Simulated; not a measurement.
# (CuF)2 ring (Cu2F2): trial inputs and their diagnosis

2 inputs were typed for (CuF)2 ring (Cu2F2). Each is run as it stands; the log then has to tell whether the result can be used.

The runs use an electronic-structure code, Gaussian basis; the settings change from run to run.

## 1. The relaxed structure

The structure was relaxed beforehand with PBE0-D4/def2-SVP.

4 atoms, charge 0, spin multiplicity 1.

Atoms are counted from 1 here; the program's logs count them from 0.

Bond lengths: Cu1–F2 1.959 Å, Cu1–F4 1.960 Å, F2–Cu3 1.959 Å, Cu3–F4 1.959 Å. Angles: F2–Cu1–F4 105.6°, Cu1–F2–Cu3 74.4°, F2–Cu3–F4 105.6°, Cu1–F4–Cu3 74.4°.

## 2. Input 1

in.yaml reads:

```yaml
crystal:
  periodic: [false, false, false]
  atoms:
    - {symbol: Cu, position_ang: [-0.013375, -1.111670, 0.410714]}
    - {symbol: F, position_ang: [-1.165715, 0.371794, 0.968411]}
    - {symbol: Cu, position_ang: [0.013376, 1.111659, -0.410712]}
    - {symbol: F, position_ang: [1.165714, -0.371784, -0.968413]}
basis:
  gaussian: {orbitals: cc-pVDZ, fitting: {mean_field: def2-universal-jkfit}}
hamiltonian: {xc: {name: PBE0}, dispersion: d2}
output: {forces: true}
```

Run with:

```console
dft run in.yaml --threads 4 --pin off --events-out ev --progress --plain --max-ram 3916MiB
```

Standard output:

```text
Error: YAML parse error: error: line 10 column 45: hamiltonian.dispersion: `d2` is not `none`, `rvv10`, `d3bj`, `d3bjatm`, `d4` or a map `{method: …, s8: …, a1: …, a2_bohr: …}` (numbers without units, a2 in bohr) or `{method: …, functional: …}`
  --> <input>:10:45
   |
 8 | basis:
 9 |   gaussian: {orbitals: cc-pVDZ, fitting: {mean_field: def2-universal-jkfit}}
10 | hamiltonian: {xc: {name: PBE0}, dispersion: d2}
   |                                             ^ hamiltonian.dispersion: `d2` is not `none`, `rvv10`, `d3bj`, `d3bjatm`, `d4` or a map `{method: …, s8: …, a1: …, a2_bohr: …}` (numbers without units, a2 in bohr) or `{method: …, functional: …}`
11 | output: {forces: true}
   |
```

Wall time 0.05 s (4 threads of Arm Neoverse V2, shared host).

**Diagnosis.** The program refused the input. d2 isn't among the dispersion terms that the program offers. To mend it, name d3bj, d3bjatm, d4 or rvv10, or leave the key out.

## 3. Input 2

in.yaml reads:

```yaml
crystal:
  periodic: [false, false, false]
  atoms:
    - {symbol: Cu, position_ang: [-0.013375, -1.111670, 0.410714]}
    - {symbol: F, position_ang: [-1.165715, 0.371794, 0.968411]}
    - {symbol: Cu, position_ang: [0.013376, 1.111659, -0.410712]}
    - {symbol: F, position_ang: [1.165714, -0.371784, -0.968413]}
basis:
  gaussian: {orbitals: "6-31G*", fitting: {mean_field: def2-universal-jkfit}}
hamiltonian: {xc: {name: PBE1PBE}, dispersion: d3bj}
scf: {omitted_lower_state_checks: [starts]}
```

Launched as before.

Standard output:

```text
Error: YAML parse error: error: line 10 column 19: hamiltonian.xc: no functional is named "PBE1PBE"; the names, which are not case-sensitive, are SVWN5, SPW92, PBE, PBE0, PBEsol, revPBE, revPBE0, RPBE, rPW86-PBE, HSE06, wPBEh, LC-wPBE, HISS, HF, BLYP, B3LYP, B3LYP5, BHLYP, CAM-B3LYP, r2SCAN, r2SCANh, r2SCAN0, r2SCAN50, B97, wB97, wB97X, wB97X-V, B97M-V, wB97M-V, B2PLYP, B2GP-PLYP, PBE0-DH, PBE-QIDH
  --> <input>:10:19
   |
 8 | basis:
 9 |   gaussian: {orbitals: "6-31G*", fitting: {mean_field: def2-universal-jkfit}}
10 | hamiltonian: {xc: {name: PBE1PBE}, dispersion: d3bj}
   |                   ^ hamiltonian.xc: no functional is named "PBE1PBE"; the names, which are not case-sensitive, are SVWN5, SPW92, PBE, PBE0, PBEsol, revPBE, revPBE0, RPBE, rPW86-PBE, HSE06, wPBEh, LC-wPBE, HISS, HF, BLYP, B3LYP, B3LYP5, BHLYP, CAM-B3LYP, r2SCAN, r2SCANh, r2SCAN0, r2SCAN50, B97, wB97, wB97X, wB97X-V, B97M-V, wB97M-V, B2PLYP, B2GP-PLYP, PBE0-DH, PBE-QIDH
11 | scf: {omitted_lower_state_checks: [starts]}
   |
```

It took 0.05 s on 4 threads of Arm Neoverse V2, shared host.

What is wrong: The program refused the input. The method's name isn't one that the program takes here. Cure: name a functional that the program knows.

## 4. Summary

| input | level | ended | cause | time |
| --- | --- | --- | --- | --- |
| 1 | PBE0/cc-pVDZ | refused | d2 isn't among the dispersion terms that the program offers | 0.05 s |
| 2 | PBE1PBE/6-31G* | refused | the method's name isn't one that the program takes here | 0.05 s |

2 refused. A refusal costs next to no computing time.
